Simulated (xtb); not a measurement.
Here is a job for xtb.
```
$ xtb mol.xyz --gfn 1 --chrg -1 --uhf 0 --json

# file mol.xyz
11

O     -0.05892672     1.35633054    -0.11322781
C     -0.02863471     0.02565496     0.35439911
H      0.82063304     1.73921461    -0.02733603
H      0.14012484     0.02515463     1.45324908
C     -1.32028118    -0.61414156     0.06029069
C      1.14796001    -0.75883329    -0.27258888
H      1.05098018    -0.75215105    -1.35533659
H     -2.03739428    -0.10086714    -0.54501858
H      2.09748678    -0.30189391     0.00291482
H     -1.53264840    -1.58991250     0.44633478
H      1.13796680    -1.78626957     0.07840942
```

Question: What does this run give for the HOMO-LUMO gap, partial charges in atom order, total energy?

Answer: 
```json
{
 "HOMO-LUMO gap": "3.07 eV",
 "partial_charges_in_atom_order": "O1 -0.58, C2 0.32, H3 0.28, H4 -0.07, C5 -0.74, C6 -0.12, H7 -0.01, H8 0.01, H9 -0.04, H10 -0.01, H11 -0.02",
 "total_energy": "-14.9279 Eh"
}
```
